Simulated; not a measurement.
`C=NC(C)(O)F`, relaxed with RKS PBE-D4/def2-SVP from a rough embedded geometry. The force threshold is 0.03 eV/Å; the program also tests the step.

The species carries charge 0 and has multiplicity 1.

Start:

```xyz
12

C    -0.349   -0.434    1.970
N    -0.131    0.442    1.117
C     0.043   -0.090   -0.236
C     0.099    1.100   -1.225
O     1.071   -0.986   -0.459
F    -1.119   -0.774   -0.575
H    -0.466   -0.228    3.037
H    -0.400   -1.573    1.709
H     0.202    0.724   -2.190
H     1.075    1.653   -0.968
H    -0.682    1.775   -1.104
H     0.658   -1.608   -1.076
```

(1) By how much does the energy fall, and how many steps does the optimiser take? (An estimate is asked.)

(2) Which bonds change most? (Estimate.)

(3) Give the relaxed structure. (Estimate.)

Answers

(1) The calculation gave: 65.00 kJ/mol, in 23 steps, 4 of them rejected.

(2) Computed: C4–H9 from 1.040 to 1.109 Å; C4–H11 from 1.040 to 1.106 Å; C1–H8 from 1.169 to 1.112 Å; C4–H10 from 1.151 to 1.106 Å.

(3) Computed: 
```xyz
12

C    -0.490   -0.325    1.982
N     0.394    0.026    1.134
C     0.201   -0.296   -0.256
C     0.060    0.983   -1.076
O     1.280   -1.081   -0.625
F    -0.986   -1.048   -0.482
H    -0.333   -0.063    3.047
H    -1.413   -0.883    1.711
H    -0.069    0.726   -2.147
H     0.962    1.610   -0.950
H    -0.828    1.556   -0.748
H     1.221   -1.206   -1.591
```
